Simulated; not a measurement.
## bcc V

Computed with PBE (plane waves, PAW).

Numerical settings: plane-wave cutoff 500 eV, 22×22×1 k mesh (along the axes of the cell as run), Fermi–Dirac smearing 0.1 eV, scalar-relativistic PAW data made under PBE.

Cell: relaxed at this level.

```
Item                                 Result
--------------------------------  ---------
surface energy of the (110) face  2.43 J/m²
work function of the (110) face     4.72 eV
```

The slab of 6 atoms is relaxed and unreconstructed.

Static lattice: no zero-point or thermal effects.

Cost on a shared machine: very roughly 11 core-minutes.
